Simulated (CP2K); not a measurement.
# GFN2-xTB run of CF+ (SMILES [C+]F)

What is the vertical ionisation energy of CF+ at GFN2-xTB? 

The calculation is run with CP2K 2026.2.

5 further runs of the same task are left out: 2 that didn't finish, 3 set aside as unsound or not needed.

### Step 1. The structure to begin with

CF+ has 2 atoms, charge +1, and is taken as a singlet. As SMILES, `[C+]F`. The shape is that of a PBE0-D4/def2-TZVP optimisation.

Bond lengths: C1–F2 1.153 Å.

### Step 2. A single-point energy at GFN2-xTB

File gas.inp:

```
&GLOBAL
    PROJECT_NAME gas
    RUN_TYPE ENERGY
    PRINT_LEVEL MEDIUM
&END GLOBAL

&FORCE_EVAL
    METHOD QS
    &DFT
        CHARGE 1
        &QS
            METHOD XTB
            EPS_DEFAULT 1.0E-10
            &XTB
                GFN_TYPE TBLITE
                &TBLITE
                    METHOD GFN2
                &END TBLITE
                CHECK_ATOMIC_CHARGES F
            &END XTB
        &END QS
        ! cluster boundary conditions
        &POISSON
            PERIODIC NONE
            POISSON_SOLVER ANALYTIC
        &END POISSON
        ! self-consistent field
        &SCF
            SCF_GUESS ATOMIC
            EPS_SCF 1.0E-07
            MAX_SCF 150
            ADDED_MOS 4
            &DIAGONALIZATION
                ALGORITHM STANDARD
            &END DIAGONALIZATION
            &MIXING
                METHOD DIRECT_P_MIXING
                ALPHA 0.4
            &END MIXING
            &SMEAR ON
                METHOD FERMI_DIRAC
                ELECTRONIC_TEMPERATURE [K] 300
            &END SMEAR
        &END SCF
        ! extra output
        &PRINT
            &MOMENTS
                PERIODIC F
                REFERENCE COM
                MAX_MOMENT 1
            &END MOMENTS
            &MO ON
                ENERGIES T
                OCCUPATION_NUMBERS T
                NDIGITS 6
                &EACH
                    QS_SCF 0
                &END EACH
                ADD_LAST NUMERIC
            &END MO
            &HIRSHFELD OFF
            &END HIRSHFELD
        &END PRINT
    &END DFT
    ! structure
    &SUBSYS
        ! vacuum box
        &CELL
            ABC 11 10.3 10.5
            PERIODIC NONE
        &END CELL
        &COORD
            C      0.492270    -0.160830     0.253170
            F     -0.492270     0.160830    -0.253170
        &END COORD
        &TOPOLOGY
            &CENTER_COORDINATES
            &END CENTER_COORDINATES
        &END TOPOLOGY
    &END SUBSYS
&END FORCE_EVAL
```

The run is started by

```console
$ OMP_NUM_THREADS=1 cp2k.psmp -i gas.inp -o gas.out
```

Standard output (excerpt; [...] marks lines left out):

```text
CP2K| version string:                                       CP2K version 2026.2
[...]
 GLOBAL| Method name                                                        CP2K
[...]
 GLOBAL| Run type                                                         ENERGY
[...]
                             - Atoms:                                          2
[...]
                             - Spherical basis functions:                      8
[...]
 Number of electrons:                                                         10
[...]
  *** SCF run converged in    16 steps ***
[...]
  Fermi energy:                                                -0.87512538096121
[...]
 TB_DIPOLE| Moment [Debye]          0.33897814      -0.11074787       0.17433339
 TB_DIPOLE| Derivative [a.u.]       0.00000000       0.00000000       0.00000000
[...]
 ENERGY| Total FORCE_EVAL ( QS ) energy [hartree]             -6.052732653694047
[...]
```

Wall time 1.3 s (1 thread of Intel Xeon at 2.70GHz, shared host); peak memory 0.19 GiB.

### Step 3. Doublet [CF]2+

File job.inp:

```
&global
  project_name job
  run_type ENERGY
  print_level MEDIUM
&end global

&force_eval
  method QS
  &dft
    charge 2
    multiplicity 2
    spin_polarized T
    &qs
      method XTB
      eps_default 1.0E-10
      &xtb
        gfn_type TBLITE
        &tblite
          method GFN2
        &end tblite
        check_atomic_charges F
      &end xtb
    &end qs
    &poisson
      periodic NONE
      poisson_solver ANALYTIC
    &end poisson
    &scf
      scf_guess ATOMIC
      eps_scf 1.0E-07
      max_scf 150
      added_mos 4
      &diagonalization
        algorithm STANDARD
      &end diagonalization
      &mixing
        method DIRECT_P_MIXING
        alpha 0.4
      &end mixing
      &smear ON
        method FERMI_DIRAC
        electronic_temperature [K] 300
        fixed_magnetic_moment 1.0
      &end smear
    &end scf
    &print
      &moments
        periodic F
        reference COM
        max_moment 1
      &end moments
      &mo ON
        energies T
        occupation_numbers T
        ndigits 6
        &each
          qs_scf 0
        &end each
        add_last NUMERIC
      &end mo
      &hirshfeld OFF
      &end hirshfeld
    &end print
  &end dft
  &subsys
    &cell
      abc [angstrom] 11 10.3 10.5
      periodic NONE
    &end cell
    &coord
      C      0.492270    -0.160830     0.253170
      F     -0.492270     0.160830    -0.253170
    &end coord
    &topology
      &center_coordinates
      &end center_coordinates
    &end topology
  &end subsys
&end force_eval
```

The run is started by

```console
$ OMP_NUM_THREADS=1 cp2k.psmp -i job.inp -o job.out
```

Standard output (excerpt; [...] marks lines left out):

```text
CP2K| version string:                                       CP2K version 2026.2
[...]
 GLOBAL| Method name                                                        CP2K
[...]
 GLOBAL| Run type                                                         ENERGY
[...]
                             - Atoms:                                          2
[...]
                             - Spherical basis functions:                      8
[...]
 Number of electrons:                                                          5
[...]
  *** SCF run converged in    23 steps ***
[...]
  Fermi energy:                                                -1.39677603564996
[...]
 TB_DIPOLE| Moment [Debye]          1.52407310      -0.49793137       0.78381698
 TB_DIPOLE| Derivative [a.u.]       0.00000000       0.00000000       0.00000000
[...]
 ENERGY| Total FORCE_EVAL ( QS ) energy [hartree]             -4.881533910015688
[...]
```

Run time: 1.3 s. Hardware: 1 thread of Intel Xeon at 2.70GHz, shared host; peak memory 0.19 GiB.

### Step 4. What came out

At GFN2-xTB:

| quantity | value |
| --- | --- |
| singlet CF+: total energy | -6.05273 Eh |
| singlet CF+: HOMO energy | -26.28 eV |
| singlet CF+: LUMO energy | -22.88 eV |
| singlet CF+: HOMO–LUMO gap | 3.40 eV |
| singlet CF+: dispersion energy | -0.36 kJ/mol |
| doublet [CF]2+: total energy | -4.88153 Eh |
| doublet [CF]2+: HOMO energy (highest over α and β) | -39.36 eV |
| doublet [CF]2+: LUMO energy (lowest over α and β) | -37.68 eV |
| doublet [CF]2+: dispersion energy | -0.24 kJ/mol |
| vertical ionisation energy (to the doublet dication) | 31.870 eV |

What this shows: Removing an electron at fixed nuclei costs 31.87 eV (735 kcal/mol). xTB total energies overstate such differences by several eV unless an empirical shift is taken off; none is applied here.
